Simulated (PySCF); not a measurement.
Telling isomers of C₆H₆N₂ apart by NMR

- PBE0/pcSseg-1 with gauge-including orbitals
- B3LYP/pcJ-1 coupling constants (spin–dipole term left out of most H,H and C,H couplings)
- geometry from GFN2-xTB
- program: PySCF
- fast rotation and ring inversion assumed for equivalent nuclei, in vacuum, relativity neglected, one computed conformer

δ = σ(ref) − σ, references computed at the same level: ¹H (σ = 31.72 ppm), ¹³C (σ = 186.93 ppm) vs TMS. Multiplet labels drop J under 1 Hz and among equivalent protons, and merge close values. Unscaled 3J(H,H) run several per cent high. Where no couplings were computed, multiplicities follow the n + 1 count of equivalent neighbours, and m marks all less simple cases (inequivalent or close neighbours, rings, F or P nearby). Shifts are as computed. Against solution values, carbons near 30 ppm lie about +3 ppm off and those near 130 ppm about +5 ppm. Of 1211 compounds with measured shifts, 218 miss one by over three times the rms of a fit or turn the order of signals round; such compounds aren't used in these exercises. OH and NH positions are gas-phase values without hydrogen bonding to other molecules.

(1) Tabulate the signals of `C=Nc1ccccn1`, `C/C(=C/C#N)CC#N`, `c1cc2[nH]ccc2[nH]1`, `CC#Cc1cc[nH]n1` and their relative energies.

(2) What is the quickest way to tell C/C(=C/C#N)CC#N from CC#Cc1cc[nH]n1?

(3) What is the quickest way to tell C=Nc1ccccn1 from c1cc2[nH]ccc2[nH]1?

(4) What is the quickest way to tell c1cc2[nH]ccc2[nH]1 from CC#Cc1cc[nH]n1?

## Answers

(1) 
```tsv
SMILES	carbon types	δC	δH	E rel. (kcal/mol)
C=Nc1ccccn1	1×C 4×CH 1×CH2	166.3, 160.6, 155.4, 143.3, 126.0, 125.9	8.78 (dd, 1H), 8.33 (d, 1H), 8.01 (ddd, 1H), 7.57 (d, 1H), 7.49 (d, 1H), 7.24 (dd, 1H)	6.3
C/C(=C/C#N)CC#N	3×C 1×CH 1×CH2 1×CH3	164.6, 120.6, 120.2, 106.2, 25.4, 25.3	5.43 (s, 1H), 3.42 (s, 2H), 2.25 (s, 3H)	21.8
c1cc2[nH]ccc2[nH]1	2×C 4×CH	132.2, 121.0, 94.2	7.23 (br s, 2H), 6.69 (m, 2H), 6.16 (m, 2H)	0.0
CC#Cc1cc[nH]n1	3×C 2×CH 1×CH3	139.8, 130.7, 116.9, 95.2, 80.0, 5.7	9.32 (br s, 1H), 7.38 (m, 1H), 6.57 (m, 1H), 2.28 (s, 3H)	37.5
```

Energies are electronic energies at PBE0/pcSseg-1 on these geometries, without zero-point or thermal terms, each for the one conformer computed, which needn't be the lowest.

(2) Both give the same number of carbon signals, but DEPT or the intensities differ. The first has an allylic sp3 CH2 at 25.4 ppm, the second an alkyne carbon (C) at 80.0 ppm. Their most deshielded carbons lie at 164.6 and 139.8 ppm. In the proton spectra the most deshielded non-exchanging signals are 5.43 (s, 1H) and 7.38 (m, 1H).

(3) Count the carbon signals: 6 against 3. The first has a C=N carbon (CH2) at 160.6 ppm, the second a ring-fusion aromatic carbon (C) at 132.2 ppm. Their most deshielded carbons lie at 166.3 and 132.2 ppm. In the proton spectra the most deshielded non-exchanging signals are 8.78 (dd, J = 5.6, 1.6 Hz, 1H) and 6.69 (m, 2H).

(4) Count the carbon signals: 3 against 6. The first has an aromatic CH at 94.2 ppm, the second a propargylic methyl carbon (CH3) at 5.7 ppm. Their most deshielded carbons lie at 132.2 and 139.8 ppm. In the proton spectra the most deshielded non-exchanging signals are 6.69 (m, 2H) and 7.38 (m, 1H).

Wall-clock times with 14 atoms in the input: PBE0/pcSseg-1 NMR shielding (4 runs), 20 to 32 s each; B3LYP/pcJ-1 indirect spin-spin coupling, 48 s. They ran on one thread of Arm Neoverse V1 (where recorded). This isn't a like-for-like benchmark. Some hosts were shared with other jobs, which can slow a run.
